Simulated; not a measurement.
Nudged elastic band run: C2H7FN2

input.yaml

```yaml
crystal:
  periodic: [false, false, false]
  atoms:
    - { symbol: "N", position_ang: [-1.334269, -0.549763, 0.333385] }
    - { symbol: C, position_ang: [0.062011, -0.568334, 0.754908] }
    - { symbol: C, position_ang: [0.809807, 0.475351, -0.055314] }
    - { symbol: "N", position_ang: [0.627131, 0.291673, -1.417604] }
    - { symbol: F, position_ang: [0.214331, 1.773222, 0.432718] }
    - { symbol: H, position_ang: [-1.789622, 0.330292, 0.537979] }
    - { symbol: H, position_ang: [-1.881941, -1.354532, 0.598464] }
    - { symbol: H, position_ang: [0.483681, -1.55401, 0.539838] }
    - { symbol: H, position_ang: [0.217803, -0.349549, 1.822329] }
    - { symbol: H, position_ang: [1.860944, 0.567757, 0.220644] }
    - { symbol: H, position_ang: [1.109095, 0.897106, -2.059777] }
    - { symbol: H, position_ang: [-0.30217, -0.014312, -1.67357] }
basis:
  gaussian: { orbitals: "6-31G" }
hamiltonian:
  xc: r2scanh
neb:
  order_check: false
  images: 4
  f_tol: 0.03
  max_iterations: 55
  climbing: false
  final_atoms:
    - { symbol: "N", position_ang: [-1.33340775, -0.54949781, 0.33305742] }
    - { symbol: C, position_ang: [0.06224906, -0.5683322, 0.75577837] }
    - { symbol: C, position_ang: [0.80955835, 0.47528016, -0.05506862] }
    - { symbol: "N", position_ang: [0.62617941, 0.29202863, -1.41728346] }
    - { symbol: F, position_ang: [0.21540586, 1.77316972, 0.43336194] }
    - { symbol: H, position_ang: [-1.8808319, -1.35489183, 0.59678319] }
    - { symbol: H, position_ang: [-1.78941136, 0.33053722, 0.53592906] }
    - { symbol: H, position_ang: [0.48411347, -1.5540627, 0.54136321] }
    - { symbol: H, position_ang: [0.21729736, -0.34881988, 1.82317903] }
    - { symbol: H, position_ang: [1.86099934, 0.56660043, 0.2195487] }
    - { symbol: H, position_ang: [1.10748358, 0.89791878, -2.0596321] }
    - { symbol: H, position_ang: [-0.30283442, -0.01502953, -1.67301673] }
  initial_path:
    images:
      - { positions_ang: [[-1.334269, -0.549763, 0.333385], [0.062011, -0.568334, 0.754908], [0.809807, 0.475351, -0.055314], [0.627131, 0.291673, -1.417604], [0.214331, 1.773222, 0.432718], [-1.789622, 0.330292, 0.537979], [-1.881941, -1.354532, 0.598464], [0.483681, -1.55401, 0.539838], [0.217803, -0.349549, 1.822329], [1.860944, 0.567757, 0.220644], [1.109095, 0.897106, -2.059777], [-0.30217, -0.014312, -1.67357]] }
      - { positions_ang: [[-1.31839292, -0.59447034, 0.34404357], [0.06866109, -0.55024419, 0.74756995], [0.80428121, 0.53869141, -0.03053159], [0.61677425, 0.4499666, -1.41624579], [0.28800823, 1.78316871, 0.47224852], [-1.74189247, 0.29637981, 0.27099173], [-1.80668045, -1.42883514, 0.59650106], [0.53013133, -1.51685136, 0.51792267], [0.19075888, -0.34980406, 1.83796551], [1.88117205, 0.56369701, 0.21673545], [0.93162526, 0.4388505, -1.94283797], [-0.36764546, 0.31435206, -1.58036311]] }
      - { positions_ang: [[-1.30251683, -0.63917768, 0.35470213], [0.07531118, -0.53215438, 0.74023191], [0.79875543, 0.60203181, -0.00574919], [0.60641749, 0.60826021, -1.41488758], [0.36168545, 1.79311542, 0.51177904], [-1.69416293, 0.26246762, 0.00400446], [-1.7314199, -1.50313829, 0.59453812], [0.57658166, -1.47969272, 0.49600735], [0.16371476, -0.35005913, 1.85360202], [1.90140009, 0.55963702, 0.2128269], [0.75415552, -0.019405, -1.82589893], [-0.43312092, 0.64301612, -1.48715622]] }
      - { positions_ang: [[-1.30234458, -0.63912465, 0.35463662], [0.07535879, -0.53215402, 0.74040598], [0.7987057, 0.60201764, -0.00570011], [0.60622717, 0.60833134, -1.41482347], [0.36190042, 1.79310497, 0.51190783], [-1.71240491, -0.07456915, 0.01576529], [-1.71291397, -1.16612444, 0.58203113], [0.57666816, -1.47970326, 0.49631239], [0.16361363, -0.3499133, 1.85377203], [1.90141116, 0.55940571, 0.21260784], [0.75383323, -0.01924245, -1.82586995], [-0.43325381, 0.64287262, -1.48704557]] }
      - { positions_ang: [[-1.31787617, -0.59431123, 0.34384702], [0.06880392, -0.55024311, 0.74809217], [0.80413203, 0.5386489, -0.03038437], [0.61620329, 0.45017998, -1.41605346], [0.28865314, 1.78313734, 0.47263488], [-1.79661841, -0.71473049, 0.30627424], [-1.75116267, -0.41779361, 0.55898009], [0.53039082, -1.51688298, 0.5188378], [0.1904555, -0.34936659, 1.83847553], [1.88120525, 0.56300307, 0.21607827], [0.93065841, 0.43933817, -1.94275103], [-0.36804411, 0.31392154, -1.58003115]] }
      - { positions_ang: [[-1.33340775, -0.54949781, 0.33305742], [0.06224906, -0.5683322, 0.75577837], [0.80955835, 0.47528016, -0.05506862], [0.62617941, 0.29202863, -1.41728346], [0.21540586, 1.77316972, 0.43336194], [-1.8808319, -1.35489183, 0.59678319], [-1.78941136, 0.33053722, 0.53592906], [0.48411347, -1.5540627, 0.54136321], [0.21729736, -0.34881988, 1.82317903], [1.86099934, 0.56660043, 0.2195487], [1.10748358, 0.89791878, -2.0596321], [-0.30283442, -0.01502953, -1.67301673]] }
```

Command:

```bash
$ dft run input.yaml --threads 1 --pin off --max-ram 2048MiB --backend cpu --events-out ev --progress --plain --runs-dir out
```

Output, in part (warnings, iteration lines, the closing report on the highest movable image, with atoms numbered from 0):

```
NEB end point (image 0): max|allowed force component| = 1.289e-2 eV/Å (the criterion of neb.relax_end_points is 1.000e-2)
NEB end point (image 5): max|allowed force component| = 7.964e-3 eV/Å (the criterion of neb.relax_end_points is 1.000e-2)
NEB iter   1: max|band force component| = 2.878e2 eV/Å  barrier→ = 66.9164 eV  barrier← = 66.9164 eV  Δτ_max = 0.1965 Å  (143 SCF iters)
NEB iter   2: max|band force component| = 9.547e1 eV/Å  barrier→ = 26.0421 eV  barrier← = 26.0421 eV  Δτ_max = 0.1976 Å  (114 SCF iters)
NEB iter   3: max|band force component| = 4.920e1 eV/Å  barrier→ = 14.6778 eV  barrier← = 14.6778 eV  Δτ_max = 0.1964 Å  (106 SCF iters)
NEB iter   4: max|band force component| = 1.915e1 eV/Å  barrier→ = 7.3711 eV  barrier← = 7.3711 eV  Δτ_max = 0.1966 Å  (107 SCF iters)
NEB iter   5: max|band force component| = 8.272e0 eV/Å  barrier→ = 4.0844 eV  barrier← = 4.0845 eV  Δτ_max = 0.1968 Å  (103 SCF iters)
NEB iter   6: max|band force component| = 3.994e0 eV/Å  barrier→ = 2.0114 eV  barrier← = 2.0114 eV  Δτ_max = 0.2000 Å  (106 SCF iters)
NEB iter   7: max|band force component| = 2.788e1 eV/Å  barrier→ = 5.0209 eV  barrier← = 5.0209 eV  Δτ_max = 0.1019 Å  (105 SCF iters)
NEB iter   8: max|band force component| = 9.458e0 eV/Å  barrier→ = 1.7434 eV  barrier← = 1.7434 eV  Δτ_max = 0.1954 Å  (99 SCF iters)
NEB iter   9: max|band force component| = 4.083e0 eV/Å  barrier→ = 0.7815 eV  barrier← = 0.7815 eV  Δτ_max = 0.1966 Å  (107 SCF iters)
NEB iter  10: max|band force component| = 1.468e0 eV/Å  barrier→ = 0.4795 eV  barrier← = 0.4796 eV  Δτ_max = 0.1643 Å  (100 SCF iters)
NEB iter  11: max|band force component| = 5.480e-1 eV/Å  barrier→ = 0.3764 eV  barrier← = 0.3764 eV  Δτ_max = 0.1407 Å  (99 SCF iters)
NEB iter  12: max|band force component| = 3.492e-1 eV/Å  barrier→ = 0.3540 eV  barrier← = 0.3540 eV  Δτ_max = 0.0479 Å  (99 SCF iters)
NEB iter  13: max|band force component| = 2.706e-1 eV/Å  barrier→ = 0.3460 eV  barrier← = 0.3460 eV  Δτ_max = 0.0792 Å  (93 SCF iters)
NEB iter  14: max|band force component| = 2.741e-1 eV/Å  barrier→ = 0.3405 eV  barrier← = 0.3405 eV  Δτ_max = 0.0398 Å  (90 SCF iters)
NEB iter  15: max|band force component| = 1.402e-1 eV/Å  barrier→ = 0.3371 eV  barrier← = 0.3371 eV  Δτ_max = 0.0396 Å  (89 SCF iters)
NEB iter  16: max|band force component| = 7.906e-2 eV/Å  barrier→ = 0.3365 eV  barrier← = 0.3365 eV  Δτ_max = 0.0397 Å  (93 SCF iters)
NEB iter  17: max|band force component| = 1.040e-1 eV/Å  barrier→ = 0.3368 eV  barrier← = 0.3368 eV  Δτ_max = 0.0197 Å  (91 SCF iters)
NEB iter  18: max|band force component| = 6.834e-2 eV/Å  barrier→ = 0.3369 eV  barrier← = 0.3369 eV  Δτ_max = 0.0197 Å  (87 SCF iters)
NEB iter  19: max|band force component| = 3.945e-2 eV/Å  barrier→ = 0.3369 eV  barrier← = 0.3369 eV  Δτ_max = 0.0395 Å  (86 SCF iters)
NEB iter  20: max|band force component| = 1.791e-2 eV/Å  barrier→ = 0.3369 eV  barrier← = 0.3369 eV  Δτ_max = 0.0000 Å  (193 SCF iters)
Total energy: -7877.91141922 eV, -289.5079048162 hartree
Atom 0 at    -1.398001    -0.677958     0.524260 Å, force    -0.003808    -0.000209     0.003456 eV/Å
Atom 1 at     0.057887    -0.708017     0.675882 Å, force    -0.000569     0.002504     0.000777 eV/Å
Atom 2 at     0.750069     0.460861    -0.013691 Å, force    -0.004445    -0.003845     0.002460 eV/Å
Atom 3 at     0.652410     0.396144    -1.406717 Å, force     0.014483     0.007900    -0.005951 eV/Å
Atom 4 at     0.099622     1.681557     0.533022 Å, force    -0.002394     0.001441     0.001266 eV/Å
Atom 5 at    -1.732059    -0.038340    -0.184482 Å, force     0.002114    -0.002189    -0.001963 eV/Å
Atom 6 at    -1.893360    -0.525644     1.390426 Å, force     0.000541     0.001751     0.000137 eV/Å
Atom 7 at     0.479477    -1.632649     0.260939 Å, force     0.000282    -0.002645    -0.002597 eV/Å
Atom 8 at     0.312504    -0.679218     1.738781 Å, force     0.001012    -0.001163     0.001700 eV/Å
Atom 9 at     1.791446     0.569429     0.295926 Å, force    -0.001408    -0.000419    -0.001796 eV/Å
Atom 10 at     1.135244     1.087183    -1.955121 Å, force    -0.001163    -0.001890    -0.002668 eV/Å
Atom 11 at    -0.178438     0.011552    -1.825225 Å, force    -0.004645    -0.001236     0.005179 eV/Å
Dipole moment:     0.119318     0.007407    -0.190460 e Å
```

The run converged. No image climbed, so the highest image needn't sit at the top of the path. Limits of this set-up: no polarisation functions.

Final band (atoms are numbered from 1 in the order of the input):

```csv
image,path coordinate (Å),energy (eV),height of N1 over the plane of its neighbours (Å)
0,0.00,0.00,-0.28
1,0.82,0.15,-0.33
2,1.64,0.34,-0.31
3,2.46,0.20,-0.29
4,3.28,0.10,-0.15
5,4.10,0.00,0.28
```

Run time: 6.1 min on 1 thread of Arm Neoverse V2, with other jobs on the host, peak memory 0.15 GiB.
